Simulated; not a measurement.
Input:

Input:
```yaml
crystal:
  periodic: [false, false, false]
  atoms:
    - {symbol: O, position_ang: [0.89016265, -0.65592177, 0.13419360]}
    - {symbol: C, position_ang: [-0.44143033, -0.29280363, 0.14470424]}
    - {symbol: O, position_ang: [-0.58962399, 1.00637853, -0.12751672]}
    - {symbol: H, position_ang: [1.38326062, -0.11463318, -0.50615387]}
    - {symbol: H, position_ang: [-1.13898795, -0.93219905, -0.41548666]}
basis:
  gaussian:
    orbitals: def2-TZVP
hamiltonian:
  xc: b3lyp
  dispersion: d3bj
magnetization: {spin_polarized: true, initial_magnetization: 2}
phonons: {temperatures: {t_min: 298.15, t_max: 298.15, t_step: 100}}
```

**Question.** Predict the final energy.

**Answer.** -189.69382 Eh (B3LYP-D3(BJ)/def2-TZVP). This is formic acid in an excited triplet state (unrestricted, ⟨S²⟩ = 2.006) at a non-planar triplet minimum; the molecule's ground state is a planar closed-shell singlet. The basis has 105 functions.
